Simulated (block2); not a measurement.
# [HO2]− (hydroperoxide(1-)) at DMRG/STO-6G

What is the vertical ionisation energy of [HO2]− (hydroperoxide(1-)) at DMRG/STO-6G? Input form: a Python script.

The results are computed with block2 0.5.4.

5 further runs of the same task are left out: 1 that didn't finish, 4 set aside as unsound or not needed.

### Step 1. The system as given

The species is [HO2]− (3 atoms), meant as a singlet with charge -1. As SMILES, `[O-]O`. Geometry: relaxed at PBE0-D4/def2-TZVPD.

Bond lengths: O1–O2 1.479 Å, O2–H3 0.961 Å. Angles: O1–O2–H3 100.1°.

### Step 2. A single-point energy at DMRG/STO-6G

The input, job.py:

```python
import numpy as np
from pyscf import cc, dft, gto, mcscf, mp, scf
from pyblock2._pyscf.ao2mo import integrals as itg
from pyblock2.driver.core import DMRGDriver, SymmetryTypes

mol = gto.M(atom="""
O     -0.357760     1.025590    -0.080830
O     -0.242260    -0.445880    -0.180750
H      0.600030    -0.579720     0.261570
""", basis="sto-6g", charge=-1, spin=0, verbose=3, max_memory=2000)
print("nao = %d" % (mol.nao))
mf = scf.RHF(mol)
mf.conv_tol = 1e-10
mf.max_cycle = 200
mf.kernel()
if not mf.converged:
    mf = mf.newton().run(mf.mo_coeff, mf.mo_occ)
print(f"SCF energy = {mf.e_tot:.10f}")
# single-reference ladder for comparison
ref = mf
pt = mp.MP2(ref, frozen=2).run()
mycc = cc.CCSD(ref, frozen=2)
mycc.max_cycle = 150
mycc.kernel()
print(f"E(MP2) = {pt.e_tot:.10f}")
if mycc.converged:
    print("E(CCSD) = %.10f" % (mycc.e_tot))
    print(f"CCSD(T) total energy = {mycc.e_tot + mycc.ccsd_t():.10f}")
    print("T1 diagnostic = %.4f" % (mycc.get_t1_diagnostic()))
# a few density functionals on the same geometry and basis
ks = dft.RKS(mol, xc="r2scan").set(conv_tol=1e-9, verbose=3).run()
if ks.converged:
    print(f"E(r2SCAN) = {ks.e_tot:.8f}")
ks = dft.RKS(mol, xc="pbe0").set(conv_tol=1e-9, verbose=3).run()
if ks.converged:
    print("E(PBE0) = %.8f" % (ks.e_tot))
ks = dft.RKS(mol, xc="hse06").set(conv_tol=1e-9, verbose=3).run()
if ks.converged:
    print("E(HSE06) = %.8f" % (ks.e_tot))
ks = dft.RKS(mol, xc="blyp").set(conv_tol=1e-9, verbose=3).run()
if ks.converged:
    print("E(BLYP) = %.8f" % (ks.e_tot))
ks = dft.RKS(mol, xc="camb3lyp").set(conv_tol=1e-9, verbose=3).run()
if ks.converged:
    print("E(CAM-B3LYP) = %.8f" % (ks.e_tot))
# rotate to MP2 natural orbitals
occ_no, mo = mcscf.addons.make_natural_orbitals(mp.MP2(mf, frozen=2).run())
mf.mo_coeff = mo
ncas, n_elec, spin, ecore, h1e, g2e, orb_sym = itg.get_rhf_integrals(mf, ncore=2, ncas=9, pg_symm=False, g2e_symm=1)
dmrg = DMRGDriver(scratch="./tmp", symm_type=SymmetryTypes.SU2, stack_mem=1500 << 20, n_threads=1)
# orbital ordering
idx = dmrg.orbital_reordering(h1e, g2e, method="gaopt")
print("orbital order:", idx.tolist())
h1e = h1e[np.ix_(idx, idx)]
g2e = g2e[np.ix_(idx, idx, idx, idx)]
orb_sym = np.array(orb_sym)[idx]
dmrg.initialize_system(n_sites=ncas, n_elec=n_elec, spin=spin, orb_sym=orb_sym)
mpo = dmrg.get_qc_mpo(h1e=h1e, g2e=g2e, ecore=ecore, iprint=1)
occs = np.array([1.9] * 7 + [0.1] * 2)[idx]
psi = dmrg.get_random_mps(tag="GS", bond_dim=50, nroots=1, occs=occs)
bond_dims = [50] * 3 + [75] * 4 + [100] * 4
noises = [0.0001] * 3 + [0.0001] * 4 + [1e-05] * 4 + [0]
thrds = [1e-09] * 11
e = dmrg.dmrg(mpo, psi, n_sweeps=17, tol=1e-07, bond_dims=bond_dims, noises=noises, thrds=thrds, iprint=1)
ms, dws, es = dmrg.get_dmrg_results()
print("discarded weight = %.3e" % (dws[-1]))
print("final energy = %.10f" % (e))
dm1 = dmrg.get_1pdm(psi)
print("occupation numbers =", np.round(np.linalg.eigvalsh(dm1)[::-1], 5).tolist())
c_act = mf.mo_coeff[:, 2:11][:, idx]
dm_ao = c_act @ dm1 @ c_act.T + 2 * mf.mo_coeff[:, :2] @ mf.mo_coeff[:, :2].T
print("dipole moment (debye) =", np.round(scf.hf.dip_moment(mol, dm_ao, verbose=0), 4).tolist())
print(f"max block entropy = {max(dmrg.get_bipartite_entanglement(psi)):.4f}")
# FCI check
ci = mcscf.CASCI(mf, 9, (7, 7))
ci.fix_spin_(ss=0)
ci.fcisolver.conv_tol = 1e-10
ci.fcisolver.max_cycle = 200
ci.kernel()
print(f"E(FCI) = {ci.e_tot:.10f}")
```

On the command line:

```
python job.py
```

The program printed:

```text
nao = 11
converged SCF energy = -149.362853884137
SCF energy = -149.3628538841
[... 6 lines left out ...]
CCSD(T) total energy = -149.4334332153
[... 1 line left out ...]
converged SCF energy = -149.995455121462
[... 1 line left out ...]
converged SCF energy = -149.903599707619
[... 1 line left out ...]
converged SCF energy = -149.91353241576
[... 1 line left out ...]
converged SCF energy = -149.989502985867
[... 1 line left out ...]
converged SCF energy = -149.981980763529
[... 4 lines left out ...]
integral symmetrize error =  0.0
integral cutoff error =  0.0
[... 41 lines left out ...]
Sweep =    8 | Direction =  forward | Bond dimension =  100 | Noise =  1.00e-05 | Dav threshold =  1.00e-09
Time elapsed =      0.976 | E =    -149.4336136797 | DE = -2.84e-14 | DW = 4.40773e-20

Sweep =    9 | Direction = backward | Bond dimension =  100 | Noise =  1.00e-05 | Dav threshold =  1.00e-09
Time elapsed =      1.097 | E =    -149.4336136797 | DE = -2.13e-14 | DW = 3.13537e-20

Sweep =   10 | Direction =  forward | Bond dimension =  100 | Noise =  1.00e-05 | Dav threshold =  1.00e-09
Time elapsed =      1.223 | E =    -149.4336136797 | DE = 2.84e-14 | DW = 2.64851e-20

Sweep =   11 | Direction = backward | Bond dimension =  100 | Noise =  0.00e+00 | Dav threshold =  1.00e-08
Time elapsed =      1.313 | E =    -149.4336136797 | DE = 2.13e-14 | DW = 2.05691e-20

discarded weight = 2.057e-20
final energy = -149.4336136797
occupation numbers = [1.99891, 1.99853, 1.99712, 1.99571, 1.99567, 1.97119, 1.9527, 0.05738, 0.03278]
dipole moment (debye) = [2.0756, -2.4798, 0.8524]
max block entropy = 0.1575
CASCI E = -149.433613679893  E(CI) = -49.1397213649290  S^2 = 0.0000000
E(FCI) = -149.4336136799
```

Wall time 6.6 s (1 thread of Arm Neoverse V2, shared host); peak memory 0.25 GiB.

### Step 3. Doublet neutral HO2: the energy at DMRG/STO-6G

The input, job.py:

```python
import numpy as np
from pyscf import cc, dft, gto, mp, scf
from pyblock2._pyscf.ao2mo import integrals as itg
from pyblock2.driver.core import DMRGDriver, SymmetryTypes
from scipy.stats import linregress

mol = gto.M(atom="""
O     -0.357760     1.025590    -0.080830
O     -0.242260    -0.445880    -0.180750
H      0.600030    -0.579720     0.261570
""", basis="sto-6g", spin=1, verbose=3)
print("nao                            = %d" % (mol.nao))
mf = scf.UHF(mol)
mf.conv_tol = 1e-10
mf.max_cycle = 200
mf.kernel()
if not mf.converged:
    mf = mf.newton().run(mf.mo_coeff, mf.mo_occ)
for _ in range(5):
    mo, _, ok, _ = mf.stability(return_status=True)
    if ok:
        break
    mf.kernel(mf.make_rdm1(mo, mf.mo_occ))
print("E(HF)                          = %.10f" % (mf.e_tot))
print(f"reference S^2                  = {mf.spin_square()[0]:.4f}")
ref = mf
pt = mp.MP2(ref, frozen=2).run()
mycc = cc.CCSD(ref, frozen=2)
mycc.max_cycle = 150
mycc.kernel()
print(f"MP2 total energy               = {pt.e_tot:.10f}")
if mycc.converged:
    print(f"CCSD total energy              = {mycc.e_tot:.10f}")
    print("CCSD(T) total energy           = %.10f" % (mycc.e_tot + mycc.ccsd_t()))
ks = dft.UKS(mol, xc="r2scan").set(conv_tol=1e-9, verbose=3).run(mf.make_rdm1())
if ks.converged:
    print("E(r2SCAN)                      = %.8f" % (ks.e_tot))
ks = dft.UKS(mol, xc="pbe0").set(conv_tol=1e-9, verbose=3).run(mf.make_rdm1())
if ks.converged:
    print(f"E(PBE0)                        = {ks.e_tot:.8f}")
ks = dft.UKS(mol, xc="hse06").set(conv_tol=1e-9, verbose=3).run(mf.make_rdm1())
if ks.converged:
    print(f"E(HSE06)                       = {ks.e_tot:.8f}")
ks = dft.UKS(mol, xc="blyp").set(conv_tol=1e-9, verbose=3).run(mf.make_rdm1())
if ks.converged:
    print("E(BLYP)                        = %.8f" % (ks.e_tot))
ks = dft.UKS(mol, xc="camb3lyp").set(conv_tol=1e-9, verbose=3).run(mf.make_rdm1())
if ks.converged:
    print(f"E(CAM-B3LYP)                   = {ks.e_tot:.8f}")
ncas, n_elec, spin, ecore, h1e, g2e, orb_sym = itg.get_uhf_integrals(mf, ncore=2, ncas=9, pg_symm=False, g2e_symm=8)
driver = DMRGDriver(scratch="./tmp", symm_type=SymmetryTypes.SZ, stack_mem=1500 << 20, n_threads=1)
driver.initialize_system(n_sites=ncas, n_elec=n_elec, spin=spin, orb_sym=orb_sym)
mpo = driver.get_qc_mpo(h1e=h1e, g2e=g2e, ecore=ecore, iprint=0)
ket = driver.get_random_mps(tag="GS", bond_dim=18, nroots=1)
bond_dims = [18] * 4 + [37] * 3 + [75] * 4 + [150] * 2
noises = [0.001] * 4 + [0.0001] * 3 + [0.0001] * 4 + [1e-05] * 2 + [0]
thrds = [1e-08] * 13
e = driver.dmrg(mpo, ket, n_sweeps=19, tol=1e-06, bond_dims=bond_dims, noises=noises, thrds=thrds, iprint=2)
ms, dws, es = driver.get_dmrg_results()
print("max discarded weight           = %.3e" % (dws[-1]))
print("total energy                   = %.10f" % (e))
dm1 = driver.get_1pdm(ket)
print("natural occupations            =", np.round(np.concatenate([np.linalg.eigvalsh(x)[::-1] for x in dm1]), 5).tolist())
print("single-orbital entropies       =", np.round(driver.get_orbital_entropies(ket, orb_type=1), 4).tolist())
print(f"max block entropy              = {max(driver.get_bipartite_entanglement(ket)):.4f}")
ket = driver.adjust_mps(ket, dot=2)[0]
back = [90, 75, 60, 45]
driver.dmrg(mpo, ket, n_sweeps=4 * len(back), tol=0, bond_dims=[m for m in back for _ in range(4)], noises=[0] * (4 * len(back)), thrds=[1e-9] * (4 * len(back)), iprint=1)
ms, dws, es = driver.get_dmrg_results()
ms, dws, es = ms[3::4], dws[3::4], np.array(es)[3::4, 0]
fit = linregress(dws, es)
print("bond dimensions                =", np.round(ms, 1).tolist())
print("DW(M)                          =", np.round(dws, 12).tolist())
print("energies at each M             =", np.round(es, 9).tolist())
print("E(DW -> 0)                     = %.8f" % (fit.intercept))
print("error estimate                 = %.3e" % (abs(fit.intercept - es.min()) / 5))
```

On the command line:

```
python job.py
```

The program printed:

```text
nao                            = 11

[... 55 lines left out ...]
 <-- Site =    2-   3 .. Mmps =   18 Ndav =   6 E =   -149.6951323520 Error = 3.91e-06 FLOPS = 8.69e+08 Tdav = 0.00 T = 0.01
[... 51 lines left out ...]
 --> Site =    6-   7 .. Mmps =   37 Ndav =   3 E =   -149.6975120498 Error = 1.43e-07 FLOPS = 1.04e+09 Tdav = 0.00 T = 0.01
[... 51 lines left out ...]
 <-- Site =    0-   1 .. Mmps =   44 Ndav =   1 E =   -149.7006783709 Error = 3.44e-20 FLOPS = 6.08e+08 Tdav = 0.00 T = 0.01
[... 60 lines left out ...]
 <-- Site =    7-   8 .. Mmps =    4 Ndav =   1 E =   -149.7006850014 Error = 0.00e+00 FLOPS = 6.10e+08 Tdav = 0.00 T = 0.00
[... 35 lines left out ...]
 <-- Site =    5-   6 .. Mmps =   51 Ndav =   1 E =   -149.7006872574 Error = 3.00e-22 FLOPS = 2.64e+09 Tdav = 0.00 T = 0.04
 <-- Site =    4-   5 .. Mmps =  101 Ndav =   1 E =   -149.7006872574 Error = 2.50e-20 FLOPS = 2.91e+09 Tdav = 0.01 T = 0.17
 <-- Site =    3-   4 .. Mmps =  145 Ndav =   1 E =   -149.7006872574 Error = 8.79e-20 FLOPS = 2.87e+09 Tdav = 0.01 T = 0.12
 <-- Site =    2-   3 .. Mmps =  107 Ndav =   1 E =   -149.7006872574 Error = 5.90e-20 FLOPS = 2.48e+09 Tdav = 0.00 T = 0.05
 <-- Site =    1-   2 .. Mmps =   62 Ndav =   1 E =   -149.7006872574 Error = 9.79e-20 FLOPS = 1.58e+09 Tdav = 0.00 T = 0.03
 <-- Site =    0-   1 .. Mmps =   25 Ndav =   1 E =   -149.7006872574 Error = 8.57e-21 FLOPS = 5.14e+08 Tdav = 0.00 T = 0.01
[... 9 lines left out ...]
total energy                   = -149.7006872574
[... 37 lines left out ...]
Sweep =   11 | Direction = backward | Bond dimension =   60 | Noise =  0.00e+00 | Dav threshold =  1.00e-09
Time elapsed =      3.235 | E =    -149.7006845037 | DE = 4.39e-11 | DW = 4.12490e-06

Sweep =   12 | Direction =  forward | Bond dimension =   45 | Noise =  0.00e+00 | Dav threshold =  1.00e-09
Time elapsed =      3.435 | E =    -149.7006758459 | DE = 8.66e-06 | DW = 4.02460e-05

Sweep =   13 | Direction = backward | Bond dimension =   45 | Noise =  0.00e+00 | Dav threshold =  1.00e-09
Time elapsed =      3.615 | E =    -149.7006669944 | DE = 8.85e-06 | DW = 3.98842e-05

Sweep =   14 | Direction =  forward | Bond dimension =   45 | Noise =  0.00e+00 | Dav threshold =  1.00e-09
Time elapsed =      3.793 | E =    -149.7006647470 | DE = 2.25e-06 | DW = 3.80244e-05

Sweep =   15 | Direction = backward | Bond dimension =   45 | Noise =  0.00e+00 | Dav threshold =  1.00e-09
Time elapsed =      3.971 | E =    -149.7006647413 | DE = 5.66e-09 | DW = 3.80190e-05

bond dimensions                = [90, 75, 60, 45]
DW(M)                          = [0.0, 1.66386e-07, 4.124896e-06, 3.8018982e-05]
energies at each M             = [-149.700687258, -149.700687223, -149.700684504, -149.700664741]
E(DW -> 0)                     = -149.70068718
error estimate                 = 1.518e-08
```

Run time: 14 s. Hardware: 1 thread of Arm Neoverse V2, shared host; peak memory 0.29 GiB.

### Step 4. Summary of results

Level: DMRG/STO-6G, 2 core orbitals frozen.

```
                                           quantity          value
                   run 1, DMRG/STO-6G: total energy  -149.43361 Eh
 run 1, DMRG/STO-6G: T1 diagnostic of the CCSD step          0.008
                  doublet neutral HO2: total energy  -149.70069 Eh
vertical detachment energy (to the doublet neutral)      -7.267 eV
```

What this shows: The species is unbound against losing an electron at this level, by 7.27 eV (−701 kJ/mol); missing correlation or diffuse functions can give that sign where the real anion is bound. In a minimal basis such a difference can be off by several eV, whatever the method.
